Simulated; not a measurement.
Cost and result for the atomization energy of C2HFO (5 atoms, 4 bonds).

```xyz
5

F     0.941    1.338    0.025
C     0.007    0.421    0.149
C    -0.230   -0.617   -0.754
O    -0.862    0.443    0.985
H     0.145   -1.585   -0.406
```

Total charge 0; spin multiplicity 1. The bonds changed during the relaxation, so this is another structure than the one it started from. All single points use the PBE0-D4/def2-TZVP geometry. Program: an electronic-structure code. All runs use 2 threads of an Arm Neoverse V1 on a shared host. Times are those of one run each, without the atoms' runs, and a repeat can differ threefold. Electronic energies, without spin–orbit coupling; frozen cores. CCSD(T)/CBS adds CCSD(T) − MP2 in def2-TZVPP to the MP2 limit, and its time is that of the two runs behind it. T1 = 0.029; the RHF reference is unstable towards UHF. B3LYP takes the VWN-RPA correlation (the form of Gaussian; ORCA's B3LYP/G). HSE06 is the plane-wave form, built on full-range PBE exchange.

CCSD(T)/CBS is a level of theory with its own doubt, some kJ/mol a heavy atom from the limit and from the frozen cores, so smaller differences don't rank the functionals.

| level | functions | wall time |
| --- | --- | --- |
| BLYP-D4/def2-TZVPP | 138 | 1.1 s |
| PBE-D4/def2-TZVPP (with forces) | 138 | 1.2 s |
| HSE06-D4/def2-TZVPP | 138 | 1.4 s |
| BHLYP-D4/def2-TZVPP | 138 | 1.4 s |
| CCSD(T)/def2-SVP | 61 | 1.4 s |
| B3LYP-D4/def2-TZVPP (with forces) | 138 | 1.6 s |
| B2PLYP/def2-TZVPP | 138 | 2.1 s |
| PBE-QIDH/def2-TZVPP | 138 | 2.3 s |
| r2SCAN-D4/def2-TZVPP (with forces) | 138 | 2.5 s |
| B97M-V/def2-TZVPP | 138 | 4.1 s |
| MP2/def2-QZVPP | 258 | 8 s |
| CCSD(T)/def2-TZVPP | 138 | 19 s |
| CCSD(T)/CBS(def2) | – | 27 s |

What atomization energy does each give, and how far from CCSD(T)/CBS? (Estimate.)

The calculation gave: 
```
                             level  atomization (kJ/mol)  difference from CCSD(T)/CBS  per bond
                BLYP-D4/def2-TZVPP                2059.1                         72.0      18.0
   PBE-D4/def2-TZVPP (with forces)                2142.1                        155.0      38.8
               HSE06-D4/def2-TZVPP                2020.3                         33.2       8.3
               BHLYP-D4/def2-TZVPP                1848.8                       -138.3     -34.6
                  CCSD(T)/def2-SVP                1873.5                       -113.6     -28.4
 B3LYP-D4/def2-TZVPP (with forces)                1999.7                         12.6       3.1
                 B2PLYP/def2-TZVPP                1980.8                         -6.3      -1.6
               PBE-QIDH/def2-TZVPP                1966.8                        -20.3      -5.1
r2SCAN-D4/def2-TZVPP (with forces)                2026.3                         39.2       9.8
                 B97M-V/def2-TZVPP                2022.2                         35.1       8.8
                    MP2/def2-QZVPP                2040.2                         53.1      13.3
                CCSD(T)/def2-TZVPP                1920.8                        -66.3     -16.6
                 CCSD(T)/CBS(def2)                1987.1                          0.0       0.0
```

In def2-TZVPP, CCSD(T) changes the Hartree–Fock value by +673.8 kJ/mol (the triples alone add +64.2 kJ/mol) and MP2 changes it by +753.8 kJ/mol; breaking electron pairs costs correlation energy, which Hartree–Fock lacks. From PBE to PBE0 (25 % exact exchange), in def2-TZVPP and without D4, the atomization energy moves by −124.3 kJ/mol: exact exchange takes away binding that semilocal exchange gives to molecules. The D4 term adds +9.9 kJ/mol with B3LYP and +5.0 kJ/mol with PBE0; it sums over pairs of atoms, weighted by their polarisabilities, and B3LYP, whose exchange is more repulsive, gets the larger term.
